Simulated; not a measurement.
Calculated with an electronic-structure code (gas phase, PBE0-D4/def2-TZVP geometries, no zero-point term in ΔE). CCSD(T)/CBS is the MP2 limit (def2-TZVPP, def2-QZVPP) plus CCSD(T) − MP2 in def2-TZVPP, frozen cores. Functionals use def2-TZVPP. B3LYP here is the variant with VWN-RPA as its local correlation; programs differ in this. HSE06 is defined as in plane-wave codes. One conformer a species, not always the lowest.

`N#CC1C=CCC1` + `CC1CO1` → `N#CCC1CO1` + `C1=CCCC1`  (formal exchange of groups at a C–C bond)

Is it downhill or uphill in electronic energy at CCSD(T)/CBS, and by how much? (Best estimate.)

Computed: Uphill: ΔE = +2.6 kcal/mol.

What do these levels give: r2SCAN-D4, B3LYP-D4, ωB97X-V, r2SCAN, HSE06, BHLYP, CAM-B3LYP, LC-ωPBE, MP2/def2-SVP, SCS-MP2/def2-TZVPP, CCSD/def2-TZVPP, SCS-MP2/def2-QZVPP? (Estimate.)

The program gave: r2SCAN-D4 2.3, B3LYP-D4 2.4, ωB97X-V 2.2, r2SCAN 2.2, HSE06 1.8, BHLYP 1.8, CAM-B3LYP 1.9, LC-ωPBE 1.9, MP2/def2-SVP 2.9, SCS-MP2/def2-TZVPP 2.6, CCSD/def2-TZVPP 2.2, SCS-MP2/def2-QZVPP 2.7 kcal/mol.

Largest T1 diagnostic among the species: 0.012.

Leaving LDA and LC-ωPBE aside and taking each functional with its dispersion term where it has one, the values, not all of them listed here, spread over 0.4 kcal/mol, from HSE06-D4 to BLYP-D4. In def2-TZVPP, CCSD(T) changes the Hartree–Fock value by +0.7 kcal/mol (the triples alone add +0.2 kcal/mol) and MP2 changes it by +1.2 kcal/mol.

Wall times of runs on species here (10 to 14 atoms): BLYP-D4/def2-TZVPP single point (4 runs), 2.3 to 3.6 s each on 2 to 4 threads, plus one NVIDIA H100 GPU for one of the runs; PBE0-D4/def2-TZVP vibrational analysis (4 runs), 1.7 to 3.2 min each on 2 to 4 threads, plus one NVIDIA H100 GPU for one of the runs. They ran on AMD EPYC 7R13 or Arm Neoverse V1 (where recorded). Some hosts and some GPUs were shared, so the times are rough. The program was a development build.
